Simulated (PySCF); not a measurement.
Gas-phase reaction: 2 CH₃SiF₃ + 2 CF → 2 SiF₄ + C + C₃H₆ (cyclic)

Method: PySCF energies plus ideal-gas RRHO corrections (1 bar). † marks an energy on the PBE0/def2-TZVP geometry and frequencies. MP2 and CCSD(T) freeze the core. Open shells (unrestricted): CF (multiplicity 2, electronic degeneracy 4), C (multiplicity 3, electronic degeneracy 9); the rest are closed-shell singlets. Spin-orbit splitting is ignored; it lowers the true energy and changes the entropy of CF, C. MP2 isn't extrapolated to the basis-set limit; its ΔH°(298 K) is -382.6 kJ in def2-SVP and -420.6 kJ in def2-TZVPP. CCSD(T) isn't extrapolated to the basis-set limit; its ΔH°(298 K) is -341.4 kJ in def2-SVP and -377.4 kJ in def2-TZVPP. The harmonic model lacks anharmonicity and excited electronic states, which grow with temperature; levels with a mode under 35 cm⁻¹ are left out. Internal rotation in CH₃SiF₃ is treated as a harmonic vibration of one conformer, which makes the entropy rough.

| level | ΔE electronic, kJ | ΔH°(298 K), kJ | ΔS°(298 K), J/K | ΔG°(1200 K), kJ |
|---|---|---|---|---|
| BLYP/def2-TZVP† | -316 | -301 | -94 | -180 |
| CCSD(T)/def2-SVP† | -357 | -341 | -94 | -220 |
| HF/def2-TZVP† | -402 | -387 | -94 | -265 |
| MP2/def2-SVP† | -398 | -383 | -94 | -261 |
| PBE0/def2-QZVP† | -371 | -356 | -94 | -235 |
| LDA/def2-TZVP† | -368 | -353 | -94 | -231 |
| ωB97X-V/def2-TZVP† | -359 | -343 | -94 | -222 |
ΔH° is lowest at HF/def2-TZVP† and highest at BLYP/def2-TZVP†. No reference value is set beside these.
